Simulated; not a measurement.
Structure relaxation of RbSr3

Theory: DFT PBE, scalar-relativistic, plane waves, PAW. Cutoff 420 eV, Γ-centred k mesh, Gaussian smearing, no spin polarisation in the final step.

RbSr3 was placed on the AlF3 structure type (R-3c, No. 167), with Rb in place of Al, Sr in place of F, at a guessed volume.

```yaml
crystal:
  lattice:
    - [4.30134, 2.48338, 7.23866]
    - [-4.30134, 2.48338, 7.23866]
    - [0.00000, -4.96676, 7.23866]
  atoms:
    - { symbol: Rb, position: [0.50000, 0.50000, 0.50000] }
    - { symbol: Rb, position: [0.00000, 0.00000, 0.00000] }
    - { symbol: Sr, position: [0.17750, 0.32250, 0.75000] }
    - { symbol: Sr, position: [0.75000, 0.17750, 0.32250] }
    - { symbol: Sr, position: [0.32250, 0.75000, 0.17750] }
    - { symbol: Sr, position: [0.82250, 0.67750, 0.25000] }
    - { symbol: Sr, position: [0.25000, 0.82250, 0.67750] }
    - { symbol: Sr, position: [0.67750, 0.25000, 0.82250] }
```

Cell and atoms relax at zero pressure; the relaxation can't lower the symmetry of the start. After a coarse first stage the cell is made exact in the group found at 0.06 Å.

Energies over the elements count from the elements' standard structures at the same level, with no empirical corrections.

Q: Describe the relaxed structure.

A: It ends in Pm-3n (No. 223). The result has the A15 structure. Conventional cell: a = 7.873 Å. Around Rb lie 12 Sr at 4.40 Å; Sr has 2 Sr at 3.94 Å, 4 Rb at 4.40 Å and 8 Sr at 4.82 Å.

```
Rb Sr
1.0
     7.87335    0.00000    0.00000
     0.00000    7.87335    0.00000
     0.00000    0.00000    7.87335
Rb Sr
2 6
Direct
  0.50000 0.50000 0.50000
  0.00000 0.00000 0.00000
  0.50000 0.25000 0.00000
  0.00000 0.50000 0.75000
  0.25000 0.00000 0.50000
  0.50000 0.75000 0.00000
  0.00000 0.50000 0.25000
  0.75000 0.00000 0.50000
```

Q: What are its volume, energy, density and gap?

A: The volume per atom is 61.01 Å³. The density is 2.37 g/cm³, the energy over the elements is 0.16 eV/atom and the gap on the 6×6×6 mesh is 0 eV (a metal).

The final run used a 6×6×6 mesh on its 8-atom cell and 0.10 eV smearing. The k mesh leaves about 4 meV/atom of noise in metals. Symmetry constrained the relaxation, so the result can be a saddle point.

Cost: 3 runs of about 8 core-minutes in all, on Arm Neoverse V1 (shared hosts).